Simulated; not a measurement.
Reaction (substitution at a C–N bond): `NC=C(F)F` + HCl → `FC(F)=CCl` + NH₃

Isolated molecules relaxed with PBE0-D4/def2-TZVP; ΔE leaves out vibrations. CBS: MP2 limit from def2 TZ/QZ plus the TZ coupled-cluster correction, frozen cores. This one scheme is used for every species. Functionals use def2-TZVPP. HSE06 is defined as in plane-wave codes. One conformer a species, not always the lowest.

**Question.** Is it downhill or uphill in electronic energy at CCSD(T)/CBS, and by how much? (Best estimate.)

**Answer.** Computed: Uphill: ΔE = +0.11 eV.

**Question.** What do these levels give: BLYP-D4, B97M-V, PBE0-D4, BHLYP-D4, PBE0, HSE06, LC-ωPBE, MP2/def2-SVP, CCSD(T)/def2-SVP, CCSD/def2-TZVPP, CCSD(T)/def2-TZVPP, SCS-MP2/def2-QZVPP? (An estimate is asked.)

**Answer.** The calculation gave: BLYP-D4 0.12, B97M-V 0.09, PBE0-D4 0.13, BHLYP-D4 0.15, PBE0 0.13, HSE06 0.13, LC-ωPBE 0.15, MP2/def2-SVP 0.25, CCSD(T)/def2-SVP 0.28, CCSD/def2-TZVPP 0.14, CCSD(T)/def2-TZVPP 0.12, SCS-MP2/def2-QZVPP 0.08 eV.

Largest T1 diagnostic among the species: 0.012.

At CCSD(T), def2-SVP lies +0.17 eV from the extrapolated value and def2-TZVPP +0.01 eV. In def2-TZVPP, CCSD(T) changes the Hartree–Fock value by −0.04 eV (the triples alone add −0.02 eV) and MP2 changes it by −0.08 eV.

Wall times of runs on species here (2 to 8 atoms): BLYP-D4/def2-TZVPP single point (4 runs), 0.2 to 6.5 s each; PBE0-D4/def2-TZVP vibrational analysis (4 runs), 1.5 s to 4 min each. They ran on 2 to 4 threads of various AMD EPYC and Intel Xeon processors (where recorded). Some hosts were shared, so the times are rough. The program was a development build.
